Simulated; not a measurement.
Two isomers of C3H5ClO: A = `CO/C=C/Cl`, B = `C/C(O)=C/Cl`.

Isolated molecules relaxed with PBE0-D4/def2-TZVP; ΔE leaves out vibrations. CCSD(T)/CBS is the MP2 limit (def2-TZVPP, def2-QZVPP) plus CCSD(T) − MP2 in def2-TZVPP, frozen cores. Double bonds are as drawn, so ΔE can hold a change between cis and trans. Functionals use def2-TZVPP. B3LYP here is the variant with VWN-RPA as its local correlation; programs differ in this. One conformer a species, not always the lowest.

**Question.** Which isomer does CCSD(T)/CBS put lower? Give the gap. (Estimate.)

**Answer.** The calculation gave: B, by 21.4 kcal/mol.

**Question.** Give E(B) − E(A) in kcal/mol with B2PLYP, CCSD/def2-TZVPP, PBE-D4, HF/def2-TZVPP, B3LYP, r2SCAN-D4, CCSD(T)/def2-TZVPP. (Estimate.)

**Answer.** The program gave: B2PLYP -20.1, CCSD/def2-TZVPP -20.3, PBE-D4 -21.2, HF/def2-TZVPP -17.8, B3LYP -19.0, r2SCAN-D4 -21.7, CCSD(T)/def2-TZVPP -20.7. None reverses the order clearly.

Largest T1 diagnostic: 0.012.

The D4 term adds −0.8 kcal/mol with B3LYP and −0.4 kcal/mol with PBE0; it sums over pairs of atoms, weighted by their polarisabilities, and B3LYP, whose exchange is more repulsive, gets the larger term. In def2-TZVPP, CCSD(T) changes the Hartree–Fock value by −2.8 kcal/mol (the triples alone add −0.3 kcal/mol) and MP2 changes it by −4.6 kcal/mol.

Wall times of runs on species here (10 atoms): PBE-D4/def2-TZVPP single point (2 runs), 1.6 to 2 s each; r2SCAN-D4/def2-TZVPP single point (2 runs), 2.5 to 3.3 s each; PBE0-D4/def2-TZVP relaxation (2 runs), 14 to 31 s each; PBE0-D4/def2-TZVP vibrational analysis, 89 s. They ran on 4 threads of Intel Xeon 6975P-C or Intel Xeon Platinum 8259CL. The hosts were shared, so the times are rough. The program was a development build.
